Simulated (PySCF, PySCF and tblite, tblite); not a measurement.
# C₄H₆O: conformers and averaged spectra, part 2 of 3

PySCF and tblite. Atoms count from 0.

## (8) Shieldings, conformer 2: PBE0/pcSseg-1 in methanol

Job settings and geometry (Å):

```
{"job": {"xc": "PBE0", "basis": "pcSseg-1", "solvent": "methanol", "kind": "nmr", "pop": false}, "charge": 0, "multiplicity": 1}
C      2.356884     0.328765     0.308039
C      1.177299    -0.287585     0.339416
O      0.012072     0.372983     0.153979
C     -1.150346    -0.315486     0.217166
C     -2.333951     0.273954     0.062373
H      3.267865    -0.248523     0.462988
H      2.429046     1.403470     0.130205
H      1.077925    -1.366168     0.517796
H     -1.045411    -1.391864     0.405475
H     -3.242664    -0.324429     0.121405
H     -2.412549     1.346977    -0.122608
```

The program printed:

```text
coarse grid: 9152 points
cycle   1  E = -230.8089974965  dE =  6.335e-01  |g| = 5.038e-01  |ddm| = 2.891e+00
cycle   2  E = -230.7862433941  dE =  2.275e-02  |g| = 6.086e-01  |ddm| = 6.944e-01
cycle   3  E = -230.8613272249  dE = -7.508e-02  |g| = 6.587e-02  |ddm| = 3.773e-01
cycle   4  E = -230.8622828523  dE = -9.556e-04  |g| = 1.808e-02  |ddm| = 5.558e-02
cycle   5  E = -230.8623596126  dE = -7.676e-05  |g| = 6.708e-03  |ddm| = 1.631e-02
cycle   6  E = -230.8623670259  dE = -7.413e-06  |g| = 3.068e-03  |ddm| = 6.180e-03
final grid: 88272 points
cycle   7  E = -230.9034093457  dE = -1.985e-05  |g| = 6.956e-03  |ddm| = 1.685e-02
cycle   8  E = -230.9034040372  dE =  5.309e-06  |g| = 8.944e-03  |ddm| = 8.661e-03
cycle   9  E = -230.9034194251  dE = -1.539e-05  |g| = 9.472e-04  |ddm| = 4.730e-03
cycle  10  E = -230.9034196073  dE = -1.822e-07  |g| = 1.248e-04  |ddm| = 6.709e-04
cycle  11  E = -230.9034196080  dE = -7.527e-10  |g| = 1.086e-04  |ddm| = 1.565e-04
cycle  12  E = -230.9034196109  dE = -2.898e-09  |g| = 8.832e-06  |ddm| = 7.900e-05
cycle  13  E = -230.9034196109  dE = -1.666e-11  |g| = 1.163e-06  |ddm| = 7.300e-06
converged SCF energy = -230.9034196109

GIAO shielding tensors (ppm)
atom      isotropic    diamagn.    paramagn.     s11        s22        s33       span
  0 C       90.273     255.747    -165.474     -9.695    116.407    164.107    173.802
  1 C       26.022     254.422    -228.400    -77.057     65.613     89.508    166.565
  2 O      133.322     400.046    -266.724     63.751     78.703    257.513    193.763
  3 C       26.017     254.473    -228.456    -77.068     65.676     89.442    166.510
  4 C       90.196     255.760    -165.564     -9.774    116.265    164.097    173.871
  5 H       26.777      28.274      -1.496     25.151     25.592     29.589      4.439
  6 H       26.452      30.679      -4.227     24.108     24.850     30.397      6.289
  7 H       24.609      30.848      -6.239     22.653     23.685     27.490      4.837
  8 H       24.605      30.889      -6.284     22.656     23.679     27.482      4.826
  9 H       26.777      28.335      -1.558     25.149     25.590     29.591      4.442
 10 H       26.449      30.694      -4.245     24.108     24.848     30.390      6.282
```

Wall time 5.3 s (1 thread of INTEL XEON PLATINUM 8581C at 2.10GHz, shared host); peak memory 0.61 GiB.

In short: HOMO -6.47 eV, LUMO 0.27 eV; dipole 1.90 D.

## (9) Single-point energy, conformer 2: PBE0/def2-TZVP in methanol

The job, as its differences from that of step 8:

```diff
@@ -1,2 +1,2 @@
-{"job": {"xc": "PBE0", "basis": "pcSseg-1", "solvent": "methanol", "kind": "nmr", "pop": false}, "charge": 0, "multiplicity": 1}
+{"job": {"xc": "PBE0", "basis": "def2-TZVP", "solvent": "methanol", "kind": "sp"}, "charge": 0, "multiplicity": 1}
 C      2.356884     0.328765     0.308039
```

The program printed:

```text
coarse grid: 9152 points
cycle   1  E = -230.9702302204  dE =  6.252e-01  |g| = 5.253e-01  |ddm| = 2.397e+00
cycle   2  E = -230.9445086522  dE =  2.572e-02  |g| = 6.423e-01  |ddm| = 6.903e-01
cycle   3  E = -231.0261767006  dE = -8.167e-02  |g| = 7.040e-02  |ddm| = 3.783e-01
cycle   4  E = -231.0271555774  dE = -9.789e-04  |g| = 2.149e-02  |ddm| = 5.182e-02
cycle   5  E = -231.0272663205  dE = -1.107e-04  |g| = 2.964e-03  |ddm| = 1.526e-02
cycle   6  E = -231.0272675107  dE = -1.190e-06  |g| = 1.752e-03  |ddm| = 2.864e-03
final grid: 88272 points
cycle   7  E = -231.0179392351  dE = -3.331e-05  |g| = 1.201e-02  |ddm| = 5.140e-02
cycle   8  E = -231.0178955897  dE =  4.365e-05  |g| = 1.943e-02  |ddm| = 1.526e-02
cycle   9  E = -231.0179651729  dE = -6.958e-05  |g| = 1.747e-03  |ddm| = 1.047e-02
cycle  10  E = -231.0179659113  dE = -7.384e-07  |g| = 2.728e-04  |ddm| = 1.318e-03
cycle  11  E = -231.0179659231  dE = -1.174e-08  |g| = 1.508e-04  |ddm| = 2.243e-04
cycle  12  E = -231.0179659284  dE = -5.301e-09  |g| = 1.064e-05  |ddm| = 9.272e-05
cycle  13  E = -231.0179659284  dE = -2.666e-11  |g| = 1.704e-06  |ddm| = 1.523e-05
converged SCF energy = -231.0179659284
```

It took 6.1 s on 1 thread of INTEL XEON PLATINUM 8581C at 2.10GHz, shared host; peak memory 0.77 GiB.

In short: HOMO -6.47 eV, LUMO 0.23 eV; dipole 1.74 D.

## (10) Shieldings, conformer 3: PBE0/pcSseg-1 in methanol

Job settings and geometry (Å):

```
{"job": {"xc": "PBE0", "basis": "pcSseg-1", "solvent": "methanol", "kind": "nmr", "pop": false}, "charge": 0, "multiplicity": 1}
C      1.199651     0.664919     0.904752
C      0.957459     0.921107    -0.381806
O      0.171993     0.248732    -1.258538
C     -0.849292    -0.577645    -0.924437
C     -1.565514    -0.627588     0.199955
H      1.916211     1.301042     1.425700
H      0.744565    -0.158804     1.453736
H      1.459382     1.740557    -0.904304
H     -1.080151    -1.224463    -1.775724
H     -2.392047    -1.337531     0.247664
H     -1.389269     0.018916     1.059000
```

The program printed:

```text
coarse grid: 9152 points
cycle   1  E = -230.8071775379  dE =  6.204e-01  |g| = 4.836e-01  |ddm| = 2.851e+00
cycle   2  E = -230.7932211685  dE =  1.396e-02  |g| = 5.583e-01  |ddm| = 6.491e-01
cycle   3  E = -230.8549576922  dE = -6.174e-02  |g| = 6.193e-02  |ddm| = 3.552e-01
cycle   4  E = -230.8557427290  dE = -7.850e-04  |g| = 1.773e-02  |ddm| = 4.928e-02
cycle   5  E = -230.8558206841  dE = -7.796e-05  |g| = 2.796e-03  |ddm| = 1.437e-02
cycle   6  E = -230.8558223610  dE = -1.677e-06  |g| = 4.108e-04  |ddm| = 2.481e-03
final grid: 88272 points
cycle   7  E = -230.8973047350  dE = -2.109e-05  |g| = 9.882e-03  |ddm| = 1.888e-02
cycle   8  E = -230.8972847166  dE =  2.002e-05  |g| = 1.459e-02  |ddm| = 1.381e-02
cycle   9  E = -230.8973231472  dE = -3.843e-05  |g| = 1.712e-03  |ddm| = 9.007e-03
cycle  10  E = -230.8973238267  dE = -6.795e-07  |g| = 2.454e-04  |ddm| = 1.439e-03
cycle  11  E = -230.8973238378  dE = -1.114e-08  |g| = 1.107e-04  |ddm| = 2.158e-04
cycle  12  E = -230.8973238409  dE = -3.077e-09  |g| = 1.097e-05  |ddm| = 8.061e-05
cycle  13  E = -230.8973238409  dE = -2.882e-11  |g| = 1.519e-06  |ddm| = 1.036e-05
converged SCF energy = -230.8973238409

GIAO shielding tensors (ppm)
atom      isotropic    diamagn.    paramagn.     s11        s22        s33       span
  0 C       85.050     258.890    -173.840    -28.266    106.088    177.328    205.594
  1 C       30.575     251.558    -220.983    -82.117     70.271    103.571    185.688
  2 O      148.371     396.952    -248.582     58.993     85.083    301.036    242.043
  3 C       30.588     251.642    -221.054    -82.036     70.196    103.603    185.639
  4 C       84.996     258.719    -173.723    -28.314    106.065    177.238    205.552
  5 H       26.300      29.224      -2.924     23.875     25.941     29.084      5.209
  6 H       26.013      32.792      -6.780     22.809     25.255     29.974      7.166
  7 H       24.667      29.141      -4.473     21.264     25.232     27.505      6.241
  8 H       24.673      29.272      -4.600     21.256     25.247     27.515      6.260
  9 H       26.294      29.171      -2.876     23.871     25.940     29.072      5.200
 10 H       26.020      32.550      -6.530     22.822     25.254     29.984      7.162
```

Wall time 6.5 s (1 thread of INTEL XEON PLATINUM 8581C at 2.10GHz, shared host); peak memory 0.61 GiB.

This run: HOMO -6.66 eV, LUMO -0.08 eV; dipole 0.54 D.

## (11) Single-point energy, conformer 3: PBE0/def2-TZVP in methanol

The job, as its differences from that of step 10:

```diff
@@ -1,2 +1,2 @@
-{"job": {"xc": "PBE0", "basis": "pcSseg-1", "solvent": "methanol", "kind": "nmr", "pop": false}, "charge": 0, "multiplicity": 1}
+{"job": {"xc": "PBE0", "basis": "def2-TZVP", "solvent": "methanol", "kind": "sp"}, "charge": 0, "multiplicity": 1}
 C      1.199651     0.664919     0.904752
```

The program printed:

```text
coarse grid: 9152 points
cycle   1  E = -230.9673035921  dE =  6.130e-01  |g| = 5.078e-01  |ddm| = 2.413e+00
cycle   2  E = -230.9512011116  dE =  1.610e-02  |g| = 5.924e-01  |ddm| = 7.045e-01
cycle   3  E = -231.0188763780  dE = -6.768e-02  |g| = 6.777e-02  |ddm| = 3.940e-01
cycle   4  E = -231.0196811188  dE = -8.047e-04  |g| = 2.408e-02  |ddm| = 4.792e-02
cycle   5  E = -231.0197984546  dE = -1.173e-04  |g| = 7.739e-03  |ddm| = 1.739e-02
cycle   6  E = -231.0198089499  dE = -1.050e-05  |g| = 3.413e-03  |ddm| = 6.618e-03
cycle   7  E = -231.0198116978  dE = -2.748e-06  |g| = 3.444e-04  |ddm| = 2.693e-03
final grid: 88272 points
cycle   8  E = -231.0110981024  dE = -4.764e-05  |g| = 9.469e-03  |ddm| = 5.478e-02
cycle   9  E = -231.0110810267  dE =  1.708e-05  |g| = 1.362e-02  |ddm| = 1.174e-02
cycle  10  E = -231.0111145581  dE = -3.353e-05  |g| = 1.826e-03  |ddm| = 7.544e-03
cycle  11  E = -231.0111152738  dE = -7.157e-07  |g| = 3.241e-04  |ddm| = 1.503e-03
cycle  12  E = -231.0111152946  dE = -2.088e-08  |g| = 1.423e-04  |ddm| = 2.861e-04
cycle  13  E = -231.0111152995  dE = -4.845e-09  |g| = 2.141e-05  |ddm| = 9.804e-05
cycle  14  E = -231.0111152996  dE = -1.061e-10  |g| = 2.547e-06  |ddm| = 2.023e-05
converged SCF energy = -231.0111152996
```

It took 6.4 s on 1 thread of INTEL XEON PLATINUM 8581C at 2.10GHz, shared host; peak memory 0.74 GiB.

In short: HOMO -6.64 eV, LUMO -0.13 eV; dipole 0.43 D.

## (12) Couplings, conformer 1: B3LYP/pcJ-1

Job settings and geometry (Å):

```
{"job": {"xc": "B3LYP", "basis": "pcJ-1", "kind": "j"}, "charge": 0, "multiplicity": 1}
C     -1.878337     0.143914     0.056433
C     -1.096310    -0.925482    -0.107879
O      0.255941    -0.959597    -0.115628
C      0.949961     0.189402    -0.316247
C      2.171694     0.369000     0.180033
H     -2.960599     0.015977     0.027723
H     -1.484829     1.145480     0.239034
H     -1.500896    -1.932034    -0.242811
H      0.447032     0.925485    -0.955309
H      2.730386     1.273002    -0.062550
H      2.635067    -0.385043     0.819216
```

The program printed:

```text
coarse grid: 9152 points
cycle   1  E = -231.0962382023  dE =  5.776e-01  |g| = 5.741e-01  |ddm| = 2.664e+00
cycle   2  E = -231.0508139818  dE =  4.542e-02  |g| = 7.556e-01  |ddm| = 8.886e-01
cycle   3  E = -231.1603016696  dE = -1.095e-01  |g| = 9.474e-02  |ddm| = 5.261e-01
cycle   4  E = -231.1618854070  dE = -1.584e-03  |g| = 3.429e-02  |ddm| = 7.549e-02
cycle   5  E = -231.1621167749  dE = -2.314e-04  |g| = 1.209e-02  |ddm| = 2.763e-02
cycle   6  E = -231.1621477133  dE = -3.094e-05  |g| = 4.374e-03  |ddm| = 1.163e-02
cycle   7  E = -231.1621521530  dE = -4.440e-06  |g| = 9.788e-04  |ddm| = 3.663e-03
final grid: 88272 points
cycle   8  E = -231.2131252161  dE = -1.145e-04  |g| = 5.386e-03  |ddm| = 1.782e-02
cycle   9  E = -231.2131225867  dE =  2.629e-06  |g| = 6.270e-03  |ddm| = 7.518e-03
cycle  10  E = -231.2131309832  dE = -8.397e-06  |g| = 1.287e-03  |ddm| = 4.338e-03
cycle  11  E = -231.2131312327  dE = -2.495e-07  |g| = 5.980e-04  |ddm| = 1.305e-03
cycle  12  E = -231.2131313056  dE = -7.286e-08  |g| = 1.592e-04  |ddm| = 5.109e-04
cycle  13  E = -231.2131313118  dE = -6.273e-09  |g| = 2.153e-05  |ddm| = 1.204e-04
cycle  14  E = -231.2131313119  dE = -7.310e-11  |g| = 1.390e-05  |ddm| = 2.430e-05
converged SCF energy = -231.2131313119

Indirect spin-spin couplings (Hz)
  i      j    bonds     total        FC       PSO       DSO        SD
  0 C    1 C    1     85.424    94.130    -8.889     0.183         -
  0 C    2 O    2      4.578     2.020     2.515     0.043         -
  0 C    3 C    3      5.775     5.800    -0.030     0.005         -
  0 C    5 H    1    174.479   173.117     0.790     0.572         -
  0 C    6 H    1    167.270   165.850     0.783     0.636         -
  0 C    7 H    2     10.221    11.425    -0.654    -0.550         -
  0 C    8 H    4      0.607     0.639    -0.247     0.216         -
  0 C    9 H    5     -0.296    -0.232     0.146    -0.209         -
  1 C    2 O    1     26.597    22.478     4.245    -0.125         -
  1 C    3 C    2     -2.606    -2.238    -0.306    -0.061         -
  1 C    4 C    3      4.295     4.160     0.246    -0.111         -
  1 C    5 H    2      7.093     8.727    -1.244    -0.389         -
  1 C    6 H    2     -5.125    -3.463    -1.220    -0.441         -
  1 C    7 H    1    195.613   194.783    -0.107     0.937         -
  1 C    8 H    3      3.632     3.837    -0.218     0.012         -
  1 C    9 H    4      0.430     0.473     0.343    -0.385         -
  1 C   10 H    4     -0.610    -0.599     0.320    -0.330         -
  2 O    3 C    1     24.935    21.302     3.762    -0.129         -
  2 O    4 C    2     -9.772   -10.918     1.120     0.026         -
  2 O    5 H    3     -4.702    -5.327     0.323     0.302         -
  2 O    6 H    3     -3.326    -3.729     0.315     0.087         -
  2 O    7 H    2    -25.425   -25.705     0.164     0.116         -
  2 O    8 H    2     -2.886    -2.991    -0.081     0.186         -
  2 O    9 H    3    -11.514   -11.784    -0.019     0.289         -
  2 O   10 H    3     -3.605    -3.982     0.401    -0.024         -
  3 C    4 C    1     91.589   100.520    -9.110     0.179         -
  3 C    5 H    4      0.304     0.326     0.335    -0.356         -
  3 C    6 H    4      0.172     0.098    -0.241     0.315         -
  3 C    7 H    3      8.071     8.189     0.517    -0.635         -
  3 C    8 H    1    186.443   185.559    -0.134     1.018         -
  3 C    9 H    2      8.189     9.853    -1.258    -0.406         -
  3 C   10 H    2     -6.851    -5.125    -1.286    -0.440         -
  4 C    5 H    5     -0.227    -0.195     0.292    -0.323         -
  4 C    6 H    5     -0.220    -0.258     0.126    -0.088         -
  4 C    7 H    4      0.212     0.223     0.412    -0.424         -
  4 C    8 H    2     10.204    11.465    -0.724    -0.538         -
  4 C    9 H    1    173.769   172.483     0.736     0.550         -
  4 C   10 H    1    168.951   167.720     0.644     0.588         -
  5 H    6 H    2     -2.183    -2.487     3.758    -3.453         -
  5 H    7 H    3      7.809     8.160     0.275    -0.627         -
  5 H    8 H    5     -0.251    -0.182     0.956    -1.024         -
  5 H    9 H    6      0.289     0.387     0.941    -1.039         -
  5 H   10 H    6      0.244     0.356     1.005    -1.117         -
  6 H    7 H    3     15.549    15.984     2.808    -3.242         -
  6 H    9 H    6      0.351     0.413     0.170    -0.232         -
  6 H   10 H    6      0.308     0.410     0.648    -0.750         -
  7 H    8 H    4     -0.679    -0.513     1.719    -1.885         -
  7 H    9 H    5      0.713     0.821     1.402    -1.510         -
  7 H   10 H    5      0.200     0.298     0.977    -1.075         -
  8 H    9 H    3      7.174     7.528     0.247    -0.601         -
  8 H   10 H    3     14.924    15.382     2.760    -3.218         -
  9 H   10 H    2     -0.695    -0.973     3.901    -3.623         -
```

It took 11 s on 1 thread of INTEL XEON PLATINUM 8581C at 2.10GHz, shared host; peak memory 0.84 GiB.

This run: HOMO -6.44 eV, LUMO -0.20 eV; dipole 0.81 D.

(Part 2 of 3 ends here.)

Hardware used for the timed runs behind this: one thread of Intel Xeon Platinum 8581C. The machines were shared with other jobs.
